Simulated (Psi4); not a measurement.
# PH (SMILES [PH]): UCAM-B3LYP/cc-pVTZ

Aim: the vertical ionisation energy of PH at UCAM-B3LYP/cc-pVTZ, from 2 runs. 

The results are computed with Psi4 1.11.

2 further runs of the same task are left out: 1 that didn't finish, 1 set aside as unsound or not needed.

**1. The structure to begin with**

The species is PH (2 atoms), meant as a triplet with charge 0. SMILES: `[PH]`. Geometry: relaxed at PBE0-D4/def2-TZVP.

Bond lengths: P1–H2 1.428 Å.

**2. Energy and forces at UCAM-B3LYP/cc-pVTZ**

Input file input.json:

```json
{
 "schema_name": "qcschema_input",
 "schema_version": 1,
 "molecule": {
  "schema_name": "qcschema_molecule",
  "schema_version": 2,
  "symbols": ["P", "H"],
  "geometry": [0.0, 0.0, -0.0276089, 0.0, 0.0, 2.67146803],
  "molecular_charge": 0,
  "molecular_multiplicity": 3,
  "fix_symmetry": "c1"
 },
 "driver": "gradient",
 "model": {
  "method": "cam-b3lyp",
  "basis": "cc-pVTZ"
 },
 "keywords": {
  "reference": "uks",
  "puream": true,
  "e_convergence": 1e-09,
  "d_convergence": 1e-08,
  "scf_type": "pk",
  "dft_radial_points": 99,
  "dft_spherical_points": 590,
  "maxiter": 100
 }
}
```

The run is started by

```console
$ psi4 --qcschema input.json -n 1 --memory 1600MB
```

stdout:

```text
[...]
  Running in c1 symmetry.
[...]
  Nuclear repulsion =    5.557455526100918
[...]
  Multiplicity = 3
[...]
  Nalpha       = 9
  Nbeta        = 7
[...]
    Number of basis functions: 48
[...]
   @UKS iter   1:  -341.88128199780044   -4.43225e-01   4.27280e-03 DIIS/ADIIS
[...]
   @UKS iter  10:  -341.89590665723529   -1.11982e-11   9.32910e-09 DIIS
[...]
   @S^2 Observed:                2.006639852E+00
[...]
    Orbital Energies [Eh]
    ---------------------
    Alpha Occupied:
       1A    -77.189397     2A     -6.651092     3A     -4.817119
       4A     -4.817119     5A     -4.808799     6A     -0.702209
       7A     -0.409097     8A     -0.314744     9A     -0.314744
    Alpha Virtual:
      10A      0.072761    11A      0.211440    12A      0.309260
      13A      0.309260    14A      0.313745    15A      0.313745
      16A      0.315772    17A      0.315772    18A      0.316456
      19A      0.431570    20A      0.614850    21A      0.866628
      22A      0.866628    23A      1.122514    24A      1.291571
      25A      1.291571    26A      1.291768    27A      1.291768
[...]
  @UKS Final Energy:  -341.89590665723529
   => Energetics <=
    Nuclear Repulsion Energy =              5.5574555261009175
    One-Electron Energy =                -483.2528161042785086
    Two-Electron Energy =                 153.7159223458253905
    DFT Exchange-Correlation Energy =     -17.9164684248830568
    Empirical Dispersion Energy =           0.0000000000000000
    VV10 Nonlocal Energy =                  0.0000000000000000
    Total Energy =                       -341.8959066572352867
[...]
 Multipole Moments:
 ------------------------------------------------------------------------------------
     Multipole            Electronic (a.u.)      Nuclear  (a.u.)        Total (a.u.)
 ------------------------------------------------------------------------------------
 L = 1.  Multiply by 2.5417464519 to convert [e a0] to [Debye]
 Dipole X            :         -0.0000000            0.0000000           -0.0000000
 Dipole Y            :         -0.0000000            0.0000000           -0.0000000
 Dipole Z            :         -1.1494419            1.3381952            0.1887534
 Magnitude           :                                                    0.1887534
[...]
  -Total Gradient:
     Atom            X                  Y                   Z
    ------   -----------------  -----------------  -----------------
       1        0.000000000000     0.000000000000    -0.000952344380
       2       -0.000000000000     0.000000000000     0.000952416294
[...]
```

The result, in JSON:

```text
{
 "driver": "gradient",
 "model": {
  "method": "cam-b3lyp",
  "basis": "cc-pVTZ"
 },
 "success": true,
 "return_result": [3.680050957884475e-13, 4.9488716426890403e-14, -0.0009523443801638387, -6.486047556736283e-16, 4.0776290722990883e-16, 0.0009524162939406611],
 "properties": {
  "calcinfo_nbasis": 48,
  "calcinfo_nmo": 48,
  "calcinfo_nalpha": 9,
  "calcinfo_nbeta": 7,
  "calcinfo_natom": 2,
  "nuclear_repulsion_energy": 5.5574555261009175,
  "return_energy": -341.8959066572353,
  "return_gradient": [3.680050957884475e-13, 4.9488716426890403e-14, -0.0009523443801638387, -6.486047556736283e-16, 4.0776290722990883e-16, 0.0009524162939406611],
  "scf_one_electron_energy": -483.2528161042785,
  "scf_two_electron_energy": 153.7159223458254,
  "scf_xc_energy": -17.916468424883057,
  "scf_dipole_moment": [-6.965231873788862e-15, -3.2950744590109646e-16, 0.18875335021781559],
  "scf_total_energy": -341.8959066572353,
  "scf_total_gradient": [3.680050957884475e-13, 4.9488716426890403e-14, -0.0009523443801638387, -6.486047556736283e-16, 4.0776290722990883e-16, 0.0009524162939406611],
  "scf_iterations": 10
 }
}
```

Run time: 8.7 s. Hardware: 1 thread of Intel Xeon Platinum 8488C (Sapphire Rapids), shared host; peak memory 0.57 GiB.

**3. The doublet cation**

Input file calc.inp:

```
memory 1.6 GB

molecule {
  1 2
  P      0.00000000     0.00000000    -0.02760890
  H      0.00000000     0.00000000     2.67146803
  units bohr
  symmetry c1
  no_reorient
  no_com
}

set reference uks
set puream true
set e_convergence 1e-09
set d_convergence 1e-08
set scf_type pk
set dft_radial_points 99
set dft_spherical_points 590
set maxiter 100

energy_value, wavefunction = gradient("cam-b3lyp/cc-pVTZ", return_wfn=True)
print_variables()
```

The run is started by

```console
$ psi4 -n 1 calc.inp calc.out
```

calc.out:

```text
[...]
  Running in c1 symmetry.
[...]
  Nuclear repulsion =    5.557455526100917
[...]
  Multiplicity = 2
[...]
  Nalpha       = 8
  Nbeta        = 7
[...]
    Number of basis functions: 48
[...]
   @UKS iter   1:  -341.50803406645662   -6.99769e-02   3.15819e-03 ADIIS/DIIS
[...]
   @UKS iter  10:  -341.52200441279535   -1.47224e-11   5.94864e-09 DIIS
[...]
   @S^2 Observed:                7.547215213E-01
[...]
    Orbital Energies [Eh]
    ---------------------
    Alpha Occupied:
       1A    -77.588540     2A     -7.040804     3A     -5.210349
       4A     -5.205151     5A     -5.195061     6A     -1.019193
       7A     -0.720125     8A     -0.633263
    Alpha Virtual:
       9A     -0.432181    10A     -0.189153    11A     -0.035493
      12A      0.013335    13A      0.020834    14A      0.026677
      15A      0.030030    16A      0.058431    17A      0.061252
      18A      0.063284    19A      0.189109    20A      0.333614
      21A      0.587741    22A      0.591173    23A      0.840636
      24A      0.961889    25A      0.964317    26A      0.964811
[...]
  @UKS Final Energy:  -341.52200441279535
   => Energetics <=
    Nuclear Repulsion Energy =              5.5574555261009166
    One-Electron Energy =                -477.3766273005694529
    Two-Electron Energy =                 148.0346397617726950
    DFT Exchange-Correlation Energy =     -17.7374724000994846
    Empirical Dispersion Energy =           0.0000000000000000
    VV10 Nonlocal Energy =                  0.0000000000000000
    Total Energy =                       -341.5220044127953543
[...]
 Multipole Moments:
 ------------------------------------------------------------------------------------
     Multipole            Electronic (a.u.)      Nuclear  (a.u.)        Total (a.u.)
 ------------------------------------------------------------------------------------
 L = 1.  Multiply by 2.5417464519 to convert [e a0] to [Debye]
 Dipole X            :          0.0000000            0.0000000            0.0000000
 Dipole Y            :          0.0000000            0.0000000            0.0000000
 Dipole Z            :         -1.8403445            2.2573345            0.4169900
 Magnitude           :                                                    0.4169900
[...]
  -Total Gradient:
     Atom            X                  Y                   Z
    ------   -----------------  -----------------  -----------------
       1        0.000000000000    -0.000000000000     0.001169429466
       2       -0.000000000000    -0.000000000000    -0.001169375752
[...]
```

Run time: 8.7 s. Hardware: 1 thread of Intel Xeon Platinum 8488C (Sapphire Rapids), shared host; peak memory 0.57 GiB.

**4. Outcome**

Level: UCAM-B3LYP/cc-pVTZ.

```
                                          quantity          value
                          triplet PH: total energy  -341.89591 Eh
                         triplet PH: dipole moment         0.48 D
    triplet PH: HOMO energy (highest over α and β)       -8.56 eV
     triplet PH: LUMO energy (lowest over α and β)       -1.86 eV
                                  triplet PH: ⟨S²⟩          2.007
              triplet PH: largest force on an atom     0.049 eV/Å
                      doublet cation: total energy  -341.52200 Eh
doublet cation: HOMO energy (highest over α and β)      -17.23 eV
 doublet cation: LUMO energy (lowest over α and β)      -11.76 eV
                              doublet cation: ⟨S²⟩          0.755
          doublet cation: largest force on an atom     0.060 eV/Å
vertical ionisation energy (to the doublet cation)      10.174 eV
```

**Reading.** The vertical ionisation energy comes to 10.17 eV (235 kcal/mol).
